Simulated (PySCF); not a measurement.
C3H7S (doublet state).
SMILES with atom numbers: `[CH2:1][C@@H:2]([CH3:3])[SH:4]` (hydrogens: H5, H6 on C1; H7 on C2; H8, H9, H10 on C3; H11 on S4)

Geometry (GFN2-xTB, Å), atoms numbered from 1 in this order:
```
atom  x, y, z in Å
C1     1.3361    0.1358    0.2266
C2     0.0032    0.2721   -0.2473
C3    -0.7389   -1.0064   -0.5656
S4    -0.9996    1.0741    1.2717
H5     1.6212   -0.7341    0.7887
H6     2.0131    0.9702    0.2187
H7    -0.1320    1.0362   -1.0113
H8    -0.6657   -1.7041    0.2654
H9    -0.3031   -1.4671   -1.4507
H10   -1.7891   -0.8022   -0.7584
H11   -0.3396    2.2281    1.2362
```

The hyperfine couplings belong to this conformer and change with its torsions.

Method used: UKS B3LYP, pcH-1 on C H S, non-relativistic, mean-field spin-orbit, GIAO in PySCF. One conformer (not necessarily the lowest) at the GFN2-xTB geometry, without solvent, vibrations or thermal averaging. Couplings are sensitive to structure, and on GFN2-xTB geometries they can be far from those on DFT ones. The SCF solution wasn't tested for stability.

The largest Mulliken spin populations are on C1 (+0.92), S4 (+0.25) and C2 (-0.11). The positive populations add up to 1.19 and the negative ones to -0.19, together 2S = 1. The angles at C1 add up to 358.7°, so it is planar; its axial dipolar tensor and the negative couplings of its protons fit spin in a p orbital normal to that plane.

(1) McConnell's relation a(H) = Q·ρ ties the coupling of a proton on a planar π carbon to the spin population of that carbon. What Q do the computed values give?

Answers

(1) 
| H | C | ρ(C) | a(H) (G) | a/ρ (G) |
| --- | --- | --- | --- | --- |
| H5 | C1 | +0.924 | -18.92 | -20.5 |
| H6 | C1 | +0.924 | -18.99 | -20.6 |

These protons share one ρ (within 0.01), so their mean ratio, Q = -20.5 G, is no test of linearity. In McConnell's picture π spin on carbon polarises the C–H bond and leaves opposite spin at the proton, which makes Q negative, as found here.

Couplings in gauss use g_iso = 2.0020.

The run took 54 s of wall time (with the writing of density and orbital grids) on one thread, Intel Xeon at 2.50 GHz (x86_64) (shared host), and the process peaked at 0.70 GiB of memory.
